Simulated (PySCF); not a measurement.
Metal–ligand bonds in Zr(F)3–Y. All species are isolated molecules in the gas phase. One relaxed conformer stands for each flexible species; it need not be the lowest. Multiplicities are imposed; where one is given, others were not computed. Strings in code marks are SMILES.

Quantity: electronic energy of homolysis of the metal–ligand bond (relaxed doublet parts, no counterpoise, zero-point or spin–orbit term), in kJ/mol.

Level 1: PBE-D3(BJ)/def2-TZVP // TPSS-D3(BJ)/def2-SVP (PySCF)
Level 2: TPSSh-D3(BJ)/def2-TZVP // TPSS-D3(BJ)/def2-SVP (PySCF)

```json
[
 {"species": "Cl: [Zr(F)3(Cl)]", "level 1": "506.5", "level 2": "499.2"},
 {"species": "F: [Zr(F)4]", "level 1": "670.7", "level 2": "647.2"},
 {"species": "N(CH3)2: [Zr(F)3(N(CH3)2)]", "level 1": "384.2", "level 2": "376.9"},
 {"species": "NH2: [Zr(F)3(NH2)]", "level 1": "441.3", "level 2": "425.6"},
 {"species": "Br: [Zr(F)3(Br)]", "level 1": "450.3", "level 2": "447.6"},
 {"species": "OCH3: [Zr(F)3(OCH3)]", "level 1": "494.5", "level 2": "491.6"},
 {"species": "OH: [Zr(F)3(OH)]", "level 1": "552.6", "level 2": "535.8"},
 {"species": "CH3: [Zr(F)3(CH3)]", "level 1": "322.4", "level 2": "306.7"}
]
```
